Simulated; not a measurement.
Gas-phase reaction in SMILES: C#CC [prop-1-yne] → [C]#C (C2H) + [CH3] (CH3) (the C-C bond breaks)

Wanted: bond dissociation energy (electronic), in kcal/mol. Set-up: no spin-orbit coupling; dispersion terms only where a functional's name holds one; 6-311+G** with 5d; non-relativistic; open shells spin-unrestricted. First-principles rows: single points at B3LYP-D3(BJ) geometries.

```json
[
 {"species": "C#CC", "coefficient": "-1", "E at B3LYP/6-311+G**, Eh": "-116.69277", "E at wB97X-V/def2-TZVPD, Eh": "-116.65899"},
 {"species": "[C]#C (C2H)", "coefficient": "+1", "E at B3LYP/6-311+G**, Eh": "-76.63092", "E at wB97X-V/def2-TZVPD, Eh": "-76.60606"},
 {"species": "[CH3] (CH3)", "coefficient": "+1", "E at B3LYP/6-311+G**, Eh": "-39.85516", "E at wB97X-V/def2-TZVPD, Eh": "-39.83594"}
]
```

 1 Eh = 627.5095 kcal/mol.

Compute it at each level from the table.


- B3LYP/6-311+G**: the sum of coefficient times E is 0.20669 Eh, or 129.70 kcal/mol. Result: 129.7 kcal/mol.
- wB97X-V/def2-TZVPD: the sum of coefficient times E is 0.21699 Eh, or 136.16 kcal/mol. Result: 136.2 kcal/mol.
